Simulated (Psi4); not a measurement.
# C4H8O (2-butanone): wB97X/6-31G(d) (spherical functions), part 2 of 2

Psi4 1.11. Earlier steps stand in the parts before.

## (3) The distorted shape

Input file input.json:

```json
{
  "schema_name": "qcschema_input",
  "schema_version": 1,
  "molecule": {
    "schema_name": "qcschema_molecule",
    "schema_version": 2,
    "symbols": ["C", "C", "C", "C", "O", "H", "H", "H", "H", "H", "H", "H", "H"],
    "geometry": [-2.87325487, 2.28126982, -1.30286601, 0.19653152, 1.63763666, 0.7562684, 1.73401269, -0.47961249, -0.39041742, 1.09774191, -3.12239448, 0.44729817, 3.3616338, -0.06217199, -1.93092215, -3.97723288, 3.82649887, -0.49822062, -2.35471402, 2.79697608, -3.23170946, -4.09439589, 0.61812186, -1.39111622, -0.34336324, 1.15726828, 2.69342665, 1.38195671, 3.32516209, 0.80011004, -0.94448512, -3.43249853, 0.43633776, 1.72872146, -3.37731853, 2.40089704, 2.0361799, -4.50170557, -0.7555125],
    "molecular_charge": 0,
    "molecular_multiplicity": 1,
    "fix_symmetry": "c1",
    "fix_com": true,
    "fix_orientation": true
  },
  "driver": "gradient",
  "model": {
    "method": "wb97x",
    "basis": "6-31G*"
  },
  "keywords": {
    "puream": true,
    "e_convergence": 1e-09,
    "d_convergence": 1e-08,
    "scf_type": "pk",
    "dft_radial_points": 99,
    "dft_spherical_points": 590,
    "scf_properties": ["WIBERG_LOWDIN_INDICES", "QUADRUPOLE", "LOWDIN_CHARGES"]
  }
}
```

The run is started by

```sh
psi4 --qcschema input.json -n 1 --memory 1600MB
```

stdout:

```text
Psi4 1.11 release

gradient() will perform analytic gradient computation.

   => Loading Basis Set <=

    Name: 6-31G*
    Role: ORBITAL
    Keyword: BASIS

         ---------------------------------------------------------
                                   SCF
                              RKS Reference
                        1 Threads,   1525 MiB Core
         ---------------------------------------------------------

  ==> Geometry <==

    Molecular point group: c1
    Full point group: C1

    Geometry (in Bohr), charge = 0, multiplicity = 1:

       Center              X                  Y                   Z               Mass
    ------------   -----------------  -----------------  -----------------  -----------------
         C           -2.873254870000     2.281269820000    -1.302866010000    12.000000000000
         C            0.196531520000     1.637636660000     0.756268400000    12.000000000000
         C            1.734012690000    -0.479612490000    -0.390417420000    12.000000000000
         C            1.097741910000    -3.122394480000     0.447298170000    12.000000000000
         O            3.361633800000    -0.062171990000    -1.930922150000    15.994914619570
         H           -3.977232880000     3.826498870000    -0.498220620000     1.007825032230
[... 5 lines of this table left out ...]
         H            1.728721460000    -3.377318530000     2.400897040000     1.007825032230
         H            2.036179900000    -4.501705570000    -0.755512500000     1.007825032230

  Running in c1 symmetry.

  Rotational constants: A =      0.20911  B =      0.10364  C =      0.08428 [cm^-1]
  Rotational constants: A =   6269.02733  B =   3106.99962  C =   2526.74000 [MHz]
  Nuclear repulsion =  169.255224292060262

  Charge       = 0
  Multiplicity = 1
  Electrons    = 40
  Nalpha       = 20
  Nbeta        = 20

  ==> Algorithm <==

  SCF Algorithm Type is PK.
  DIIS enabled.
  MOM disabled.
  Fractional occupation disabled.
  Guess Type is SAD.
  Energy threshold   = 1.00e-09
  Density threshold  = 1.00e-08
  Integral threshold = 1.00e-12

  ==> Primary Basis <==

  Basis Set: 6-31G*
    Blend: 6-31G*
    Number of shells: 46
    Number of basis functions: 86
    Number of Cartesian functions: 91
    Spherical Harmonics?: true
    Max angular momentum: 2

  ==> DFT Potential <==

   => LibXC <=

    Version 7.1.2

   => Composite Functional: WB97X <=

    wB97X Hyb-GGA Exchange-Correlation Functional

    Deriv               =              1
    GGA                 =           TRUE
    Meta                =          FALSE

    Exchange Hybrid     =           TRUE
    MP2 Hybrid          =          FALSE

   => Exchange-Correlation Functionals <=

    1.0000   wB97X range-separated functional

   => Exact (HF) Exchange <=

    0.8423            HF,LR [omega = 0.3000]
    0.1577               HF

   => LibXC Density Thresholds  <==

    XC_HYB_GGA_XC_WB97X:  1.00E-14

   => Molecular Quadrature <=

    Radial Scheme          =       TREUTLER
    Pruning Scheme         =           NONE
    Nuclear Scheme         =       TREUTLER

    Blocking Scheme        =         OCTREE
    BS radius alpha        =              1
    Pruning alpha          =              1
    Radial Points          =             99
    Spherical Points       =            590
    Total Points           =         709903
    Total Blocks           =           4948
    Max Points             =            256
    Max Functions          =             84
    Weights Tolerance      =       1.00E-15

  ==> Integral Setup <==

  Using in-core PK algorithm.
   Calculation information:
      Number of atoms:                  13
      Number of AO shells:              46
      Number of primitives:            107
      Number of atomic orbitals:        91
      Number of basis functions:        86

      Integral cutoff                 1.00e-12
      Number of threads:                 1

  Performing in-core PK
  Using 20998233 doubles for integral storage.
  We computed 539385 shell quartets total.
  Whereas there are 584821 unique shell quartets.

  Computing range-separated integrals for PK
  We computed 539385 wK shell quartets total.
  Whereas there are 584821 wK unique shell quartets.

  ==> DiskJK: Disk-Based J/K Matrices <==

    J tasked:                  Yes
    K tasked:                  Yes
    wK tasked:                 Yes
    Omega:               3.000E-01
    Memory [MiB]:              417
    Schwarz Cutoff:          1E-12

  Cached 50.0% of DFT collocation blocks in 0.701 [GiB].

  Minimum eigenvalue in the overlap matrix is 5.8362124036E-03.
  Reciprocal condition number of the overlap matrix is 1.1815994091E-03.
    Using symmetric orthogonalization.

  ==> Pre-Iterations <==

  SCF Guess: Superposition of Atomic Densities via on-the-fly atomic UHF (no occupation information).

   -------------------------
    Irrep   Nso     Nmo
   -------------------------
     A         86      86
   -------------------------
    Total      86      86
   -------------------------

  ==> Iterations <==

                        Total Energy        Delta E     RMS |[F,P]|

   @RKS iter SAD:  -231.02846347168040   -2.31028e+02   0.00000e+00
   @RKS iter   1:  -232.16450187829392   -1.13604e+00   7.18552e-03 DIIS/ADIIS
   @RKS iter   2:  -232.20325545675871   -3.87536e-02   7.24128e-03 DIIS/ADIIS
   @RKS iter   3:  -232.33994185119008   -1.36686e-01   1.39696e-03 DIIS/ADIIS
   @RKS iter   4:  -232.34610574953928   -6.16390e-03   2.77489e-04 DIIS/ADIIS
   @RKS iter   5:  -232.34646624517771   -3.60496e-04   5.04122e-05 DIIS
   @RKS iter   6:  -232.34648230054165   -1.60554e-05   1.77376e-05 DIIS
   @RKS iter   7:  -232.34648420382780   -1.90329e-06   5.01384e-06 DIIS
   @RKS iter   8:  -232.34648437408552   -1.70258e-07   1.55276e-06 DIIS
   @RKS iter   9:  -232.34648438684385   -1.27583e-08   6.36424e-07 DIIS
   @RKS iter  10:  -232.34648438930188   -2.45802e-09   1.47278e-07 DIIS
   @RKS iter  11:  -232.34648438954233   -2.40448e-10   4.65781e-08 DIIS
   @RKS iter  12:  -232.34648438959945   -5.71276e-11   2.24196e-08 DIIS
   @RKS iter  13:  -232.34648438961597   -1.65130e-11   8.58607e-09 DIIS
  Energy and wave function converged.

  ==> Post-Iterations <==

   Electrons on quadrature grid:
      Ntotal   =   39.9999962286 ; deviation = -3.771e-06

    Orbital Energies [Eh]
    ---------------------

    Doubly Occupied:

       1A    -19.194622     2A    -10.351987     3A    -10.292884
       4A    -10.291444     5A    -10.260137     6A     -1.162193
       7A     -0.892916     8A     -0.839283     9A     -0.792786
      10A     -0.636604    11A     -0.569401    12A     -0.560939
      13A     -0.551040    14A     -0.514997    15A     -0.509375
      16A     -0.489155    17A     -0.474995    18A     -0.464854
      19A     -0.407170    20A     -0.340116

    Virtual:

      21A      0.067099    22A      0.160604    23A      0.183335
      24A      0.234484    25A      0.243990    26A      0.257476
      27A      0.264591    28A      0.270582    29A      0.275688
      30A      0.292524    31A      0.316627    32A      0.405569
      33A      0.426787    34A      0.577238    35A      0.602262
      36A      0.645252    37A      0.673958    38A      0.700447
[... 14 lines of this table left out ...]
      81A      2.520045    82A      2.617059    83A      2.740929
      84A      2.830466    85A      3.105580    86A      3.117091

    Final Occupation by Irrep:
              A
    DOCC [    20 ]
    NA   [    20 ]
    NB   [    20 ]

  @RKS Final Energy:  -232.34648438961597

   => Energetics <=

    Nuclear Repulsion Energy =            169.2552242920602623
    One-Electron Energy =                -648.8921457562944397
    Two-Electron Energy =                 270.1449409196973193
    DFT Exchange-Correlation Energy =     -22.8545038450790621
    Empirical Dispersion Energy =           0.0000000000000000
    VV10 Nonlocal Energy =                  0.0000000000000000
    Total Energy =                       -232.3464843896159380

Computation Completed

Properties will be evaluated at   0.000000,   0.000000,   0.000000 [a0]

Properties computed using the SCF density matrix

 Multipole Moments:

 ------------------------------------------------------------------------------------
     Multipole            Electronic (a.u.)      Nuclear  (a.u.)        Total (a.u.)
 ------------------------------------------------------------------------------------

 L = 1.  Multiply by 2.5417464519 to convert [e a0] to [Debye]
 Dipole X            :        -22.1719612           21.2559248           -0.9160364
 Dipole Y            :         -1.9420576            1.8165257           -0.1255319
 Dipole Z            :         18.5882649          -17.9314657            0.6567992
 Magnitude           :                                                    1.1341367

 L = 2.  Multiply by 1.3450342976 to convert [e a0^2] to [Debye ang]
 Quadrupole XX       :       -239.4874930          213.6223859          -25.8651071
 Quadrupole XY       :         95.7411487          -96.5250611           -0.7839124
 Quadrupole XZ       :         15.4398774          -12.0236965            3.4161810
 Quadrupole YY       :       -207.8977665          185.9203462          -21.9774203
 Quadrupole YZ       :         28.6615008          -28.9311849           -0.2696842
 Quadrupole ZZ       :        -96.6182835           72.6066954          -24.0115881
 Traceless XX        :        -58.1529787           56.2392434           -1.9137353
 Traceless YY        :        -26.5632522           28.5372037            1.9739515
 Traceless ZZ        :         84.7162308          -84.7764471           -0.0602163

 ------------------------------------------------------------------------------------
  Lowdin Charges: (a.u.)
   Center  Symbol    Alpha    Beta     Spin     Total
       1     C     3.18620  3.18620  0.00000 -0.37240
       2     C     3.13411  3.13411  0.00000 -0.26822
       3     C     2.94488  2.94488  0.00000  0.11023
       4     C     3.20473  3.20473  0.00000 -0.40946
       5     O     4.10039  4.10039  0.00000 -0.20078
       6     H     0.43119  0.43119  0.00000  0.13762
[... 5 lines of this table left out ...]
      12     H     0.42428  0.42428  0.00000  0.15143
      13     H     0.42410  0.42410  0.00000  0.15181

  Total alpha = 20.00000, Total beta = 20.00000, Total charge =  0.00000

  Wiberg Bond Indices using Orthogonal Lowdin Orbitals:

  Irrep: 1 Size: 13 x 13

                 1                   2                   3                   4                   5

    1     0.00000000000000     0.95367054589857     0.03939701748966     0.00380891285194     0.03661137644544
    2     0.95367054589857     0.00000000000000     1.09036892536362     0.05619309950138     0.09877790643953
    3     0.03939701748966     1.09036892536362     0.00000000000000     1.08373626148530     2.28560231362304
    4     0.00380891285194     0.05619309950138     1.08373626148530     0.00000000000000     0.10015449007047
    5     0.03661137644544     0.09877790643953     2.28560231362304     0.10015449007047     0.00000000000000
    6     0.97209979959302     0.00884169544744     0.00258626357339     0.00020846840330     0.00131005474478
[... 5 lines of this table left out ...]
   12     0.00071344715130     0.00232583711280     0.03212099003550     0.92476941567911     0.01856508253114
   13     0.00017803493902     0.00967891436709     0.02795511314659     0.93589014263732     0.00797399108959

                 6                   7                   8                   9                  10

    1     0.97209979959302     0.97202072176145     0.97430683356199     0.00797783695394     0.00881299143000
    2     0.00884169544744     0.00848934707088     0.00862352931239     0.93613344755640     0.93360997489940
    3     0.00258626357339     0.00082668110886     0.00062618253091     0.03032749055312     0.03068572359687
    4     0.00020846840330     0.00009192555260     0.00042528759172     0.00412662157740     0.00874216772696
    5     0.00131005474478     0.00037387628621     0.00013418413532     0.01211620680179     0.00856716620343
    6     0.00000000000000     0.00840399102106     0.00827100209122     0.00033046393635     0.00030562604833
[... 5 lines of this table left out ...]
   12     0.00002989371664     0.00002568649842     0.00002825665811     0.00070103636637     0.00001827187753
   13     0.00002093012595     0.00000096657306     0.00002976158479     0.00070717422249     0.00050426154026

                11                  12                  13

    1     0.00092001421398     0.00071344715130     0.00017803493902
    2     0.00278372894323     0.00232583711280     0.00967891436709
    3     0.02998413659613     0.03212099003550     0.02795511314659
    4     0.93066572308765     0.92476941567911     0.93589014263732
    5     0.01603519482304     0.01856508253114     0.00797399108959
    6     0.00006694733439     0.00002989371664     0.00002093012595
[... 5 lines of this table left out ...]
   12     0.00797602252604     0.00000000000000     0.00874600751512
   13     0.00855743404674     0.00874600751512     0.00000000000000

  Atomic Valences:

 #  #
 Irrep: 1
      1:    3.970517532290302
      2:    4.109496951912749
      3:    4.654217099103001
      4:    4.048812516165165
      5:    2.586221843193762
      6:    1.002475136035881
      7:    1.001121553762849
      8:    1.003752712405000
      9:    1.003867784061850
     10:    1.003213357812218
     11:    0.998551715146278
     12:    0.996019947668079
     13:    1.000242731788001

	total time  =         21 seconds =       0.35 minutes

         ------------------------------------------------------------
                                   SCF GRAD
         ------------------------------------------------------------

  ==> Geometry <==

    Molecular point group: c1
    Full point group: C1

    Geometry (in Bohr), charge = 0, multiplicity = 1:

       Center              X                  Y                   Z               Mass
    ------------   -----------------  -----------------  -----------------  -----------------
         C           -2.873254870000     2.281269820000    -1.302866010000    12.000000000000
         C            0.196531520000     1.637636660000     0.756268400000    12.000000000000
         C            1.734012690000    -0.479612490000    -0.390417420000    12.000000000000
         C            1.097741910000    -3.122394480000     0.447298170000    12.000000000000
         O            3.361633800000    -0.062171990000    -1.930922150000    15.994914619570
         H           -3.977232880000     3.826498870000    -0.498220620000     1.007825032230
[... 5 lines of this table left out ...]
         H            1.728721460000    -3.377318530000     2.400897040000     1.007825032230
         H            2.036179900000    -4.501705570000    -0.755512500000     1.007825032230

  Nuclear repulsion =  169.255224292060262

  ==> Basis Set <==

  Basis Set: 6-31G*
    Blend: 6-31G*
    Number of shells: 46
    Number of basis functions: 86
    Number of Cartesian functions: 91
    Spherical Harmonics?: true
    Max angular momentum: 2

  ==> DirectJKGrad: Integral-Direct SCF Gradients <==

    Gradient:                    1
    J tasked:                  Yes
    K tasked:                  Yes
    wK tasked:                 Yes
    Omega:               3.000E-01
    Integrals threads:           1
    Schwarz Cutoff:          1E-12

  ==> DFT Potential <==

   => LibXC <=

    Version 7.1.2

   => Composite Functional: WB97X <=

    wB97X Hyb-GGA Exchange-Correlation Functional

    Deriv               =              1
    GGA                 =           TRUE
    Meta                =          FALSE

    Exchange Hybrid     =           TRUE
    MP2 Hybrid          =          FALSE

   => Exchange-Correlation Functionals <=

    1.0000   wB97X range-separated functional

   => Exact (HF) Exchange <=

    0.8423            HF,LR [omega = 0.3000]
    0.1577               HF

   => LibXC Density Thresholds  <==

    XC_HYB_GGA_XC_WB97X:  1.00E-14

   => Molecular Quadrature <=

    Radial Scheme          =       TREUTLER
    Pruning Scheme         =           NONE
    Nuclear Scheme         =       TREUTLER

    Blocking Scheme        =         OCTREE
    BS radius alpha        =              1
    Pruning alpha          =              1
    Radial Points          =             99
    Spherical Points       =            590
    Total Points           =         709903
    Total Blocks           =           4948
    Max Points             =            256
    Max Functions          =             84
    Weights Tolerance      =       1.00E-15

  -Total Gradient:
     Atom            X                  Y                   Z
    ------   -----------------  -----------------  -----------------
       1       -0.050772951787     0.011243830272    -0.034310820830
       2        0.051325108571    -0.009715869061     0.035069083357
       3        0.016851272720    -0.002473613820     0.002689273295
       4        0.001013454649     0.002223493073    -0.003500798882
       5       -0.010836452487    -0.002764037268     0.007423680997
       6       -0.007125438256    -0.001070783771    -0.007598391673
[... 5 lines of this table left out ...]
      12       -0.000672373386     0.001352213291    -0.001658944565
      13       -0.001264511953     0.001163248417     0.001214041333

	total time  =          7 seconds =       0.12 minutes

    Psi4 run time: 0:00:27.47
```

It took 29 s on 1 thread of Intel Xeon 6975P-C (Granite Rapids), shared host; peak memory 1.1 GiB.

## (4) Outcome

What follows sums up all 2 parts.

At wB97X/6-31G* (spherical functions):

| quantity | value |
| --- | --- |
| first shape: total energy | -232.40217 Eh |
| first shape: dipole moment | 2.80 D |
| first shape: HOMO energy | -9.26 eV |
| first shape: LUMO energy | 2.39 eV |
| first shape: HOMO–LUMO gap | 11.66 eV |
| first shape: largest force on an atom | 0.633 eV/Å |
| distorted shape: total energy | -232.34648 Eh |
| distorted shape: dipole moment | 2.88 D |
| distorted shape: HOMO energy | -9.26 eV |
| distorted shape: LUMO energy | 1.83 eV |
| distorted shape: HOMO–LUMO gap | 11.08 eV |
| distorted shape: largest force on an atom | 3.235 eV/Å |
| energy change with the C1–C2 bond stretched from 1.527 to 1.985 Å | 1.515 eV |

**Reading.** With the C1–C2 bond stretched from 1.527 to 1.985 Å the energy rises by 1.52 eV (35 kcal/mol). The first shape isn't relaxed at this level, so the change isn't measured from a minimum. The largest force (first shape) is 0.63 eV/Å: the shape isn't a stationary point for this species at this level.
